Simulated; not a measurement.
in.yaml

```yaml
crystal:
  periodic: [false, false, false]
  atoms:
    - {symbol: Al, position_ang: [0.030968, -0.131818, 1.790177]}
    - {symbol: As, position_ang: [-0.036900, 0.036215, -0.659781]}
    - {symbol: H, position_ang: [-0.046103, 1.270326, 2.572815]}
    - {symbol: H, position_ang: [1.257138, 0.843580, -0.588998]}
    - {symbol: H, position_ang: [0.702801, -1.277219, -0.862641]}
basis:
  gaussian: {orbitals: cc-pVDZ}
magnetization: {spin_polarized: false, initial_magnetization: 3}
correlation: {method: ccsd_t, electrons: outside_noble_gas}
scf: {lower_state_search: off}
```

```sh
$ dft run in.yaml --threads 1 --pin off --events-out ev --progress --plain --max-ram 2393MiB
```

Log:

```
these checks for a lower state are left out or cut short: stability, starts, cluster_reference, orbital_swaps, neighbouring_geometries, increment
639 factors; integrals over basis functions are off by at most 1.1e-3 eV
mean field evaluation 1: about -67419.8441 eV, gradient 1.1e1 eV
mean field evaluation 2: about -67419.8469 eV, gradient 1.1e1 eV
mean field evaluation 4: about -67421.0592 eV, gradient 2.1e0 eV
mean field evaluation 8: about -67421.1748 eV, gradient 1.4e-1 eV
mean field -67421.17631858 eV, -2477.6825299932 hartree, gradient 8.0e-6 eV, S^2 3.750000; 0 other end points of the search recorded, 0 dependent functions left out
19 core orbitals not correlated: weight in the atoms' cores, before any rotation towards them, 1.000 or more for the frozen orbitals, at most 0.000 for the correlated occupied ones
reference -67421.17631858 eV, -2477.6825299932 hartree; 7, 4 occupied and 34, 37 virtual orbitals, 639 factors
second order -3.99508887 eV of doubles, -0.08067279 eV of singles
cycle   1  -4.78824189 eV  change   -7.1e-1 eV  update   7.6e-2
cycle   2  -5.08240434 eV  change   -2.9e-1 eV  update   3.5e-2
cycle   3  -5.11328012 eV  change   -3.1e-2 eV  update   2.0e-2
cycle   4  -5.12145421 eV  change   -8.2e-3 eV  update   1.3e-2
cycle   5  -5.12969553 eV  change   -8.2e-3 eV  update   7.9e-3
cycle   6  -5.13185851 eV  change   -2.2e-3 eV  update   3.3e-3
cycle   7  -5.13345718 eV  change   -1.6e-3 eV  update   1.8e-3
cycle   8  -5.13417557 eV  change   -7.2e-4 eV  update   1.1e-3
cycle   9  -5.13370356 eV  change    4.7e-4 eV  update   5.2e-4
cycle  10  -5.13384404 eV  change   -1.4e-4 eV  update   2.5e-4
cycle  11  -5.13387636 eV  change   -3.2e-5 eV  update   1.1e-4
cycle  12  -5.13387410 eV  change    2.3e-6 eV  update   4.3e-5
cycle  13  -5.13384986 eV  change    2.4e-5 eV  update   1.8e-5
cycle  14  -5.13383515 eV  change    1.5e-5 eV  update   7.6e-6
cycle  15  -5.13383672 eV  change   -1.6e-6 eV  update   3.6e-6
perturbative correction -0.14951374 eV, -0.0054945285 hartree
Total energy: -67426.45966904 eV, -2477.8766895412 hartree
Checks for a lower state left out: stability, starts, cluster_reference, orbital_swaps, neighbouring_geometries, increment
```

Ran on 1 thread of Arm Neoverse V1, shared host: 2 s wall, 0.27 GiB peak host memory.
